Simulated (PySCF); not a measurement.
Gas-phase reaction: 5 C4H8 (isobutene) → 2 C4H6 (cyclic) + 4 C3H7 (i-propyl)

Method: PySCF energies (xtb for GFN2) plus ideal-gas RRHO corrections (1 bar). Table values come from the NASA 1993 polynomials. † marks an energy on the PBE0/def2-TZVP geometry and frequencies; other levels use their own. MP2 freezes the core. Open shells (unrestricted): C3H7 (i-propyl) (multiplicity 2); the rest are closed-shell singlets. GFN2 has no spin-polarisation term. B3LYP is the form with VWN-RPA correlation. MP2 isn't extrapolated to the basis-set limit; its ΔH°(298 K) is 751.6 kJ in def2-SVP and 780.6 kJ in def2-TZVPP. The harmonic model lacks anharmonicity and excited electronic states, which grow with temperature; levels with a mode under 35 cm⁻¹ are left out. Internal rotation in C4H8 (isobutene), C3H7 (i-propyl) is treated as a harmonic vibration of one conformer, which makes the entropy rough. The table's entry may be an old estimate for C4H6 (cyclic), C3H7 (i-propyl) (not checked at source).

```tsv
level	ΔH°(298 K), kJ	minus table	ΔG°(1600 K), kJ
table	772.1	-	466.2
B3LYP/def2-TZVP†	708.6	-63.5	315.2
GFN2-xTB	809.0	36.9	426.3
MP2/def2-SVP†	751.6	-20.5	358.2
MP2/def2-TZVPP†	780.6	8.5	387.1
PBE0/def2-QZVP†	666.5	-105.6	273.1
LDA/def2-TZVP†	767.4	-4.7	374.0
ωB97M-V/def2-TZVP†	739.6	-32.5	346.1
```
